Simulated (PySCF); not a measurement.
2,2-dimethylthiirane, C4H8S, SMILES CC1(C)CS1, point group Cs.

Level: PBE0/pcSseg-1 in PySCF (density fitting, grid level 2); geometry and Hessian at that level, cubic constants and property derivatives from steps of ±0.6 along each species' dimensionless normal coordinates, second-order vibrational perturbation theory. The parent has the commonest isotopes.

Equilibrium geometry (Å):

```csv
atom,x,y,z
C1,-0.3223,1.4068,-0.1085
C2,0.0946,-0.0087,0.2040
C3,-1.0127,-1.0299,0.1266
C4,1.4574,-0.4324,-0.1872
S5,1.2666,-0.2055,1.6059
H6,-1.1068,1.7426,0.5786
H7,-0.7210,1.4629,-1.1310
H8,0.5219,2.0971,-0.0232
H9,-0.6481,-2.0305,0.3765
H10,-1.4322,-1.0519,-0.8889
H11,-1.8225,-0.7802,0.8210
H12,1.6054,-1.4620,-0.5135
H13,2.1022,0.2937,-0.6825
```

Task: Give the equilibrium and ground-state rotational constants (MHz) of parent; ²H at 8.

Result: 
| species | Ae | Be | Ce | A0 | B0 | C0 | Δ0 (u Å²) | harmonic ZPE (cm⁻¹) |
| --- | --- | --- | --- | --- | --- | --- | --- | --- |
| parent | 5558.1 | 3482.2 | 3010.6 | 5511.8 | 3457 | 2986.9 | -68.682 | 24421 |
| ²H at 8 | 5291.8 | 3470.4 | 2922.3 | 5248 | 3445.7 | 2899.8 | -68.688 | 23713 |

Δ0 = Ic − Ia − Ib from the ground-state constants.

Task: How is the parent's vibrational correction B0 − Be made up?

Result: 
```tsv
axis	harmonic	Coriolis	cubic	total (MHz)
a	7.24	-5.92	-47.6	-46.3
b	3.87	-2.81	-26.3	-25.2
c	2.38	-1.51	-24.6	-23.7
```

Task: And its quartic centrifugal distortion constants from the harmonic force field?

Result: Asymmetric top, A reduction, Ir representation: ΔJ = 0.614 kHz, ΔJK = 0.581 kHz, ΔK = 0.796 kHz, δJ = 0.0896 kHz, δK = -0.381 kHz.

A mode lies under 250 cm⁻¹, where this perturbation treatment is rough. Internal rotors are held in one well.

The PySCF run behind this (13 atoms in its input) needed 52 min of wall time on one thread of Arm Neoverse V1, with a peak memory of 0.67 GiB. The host was shared, so the time is rough.
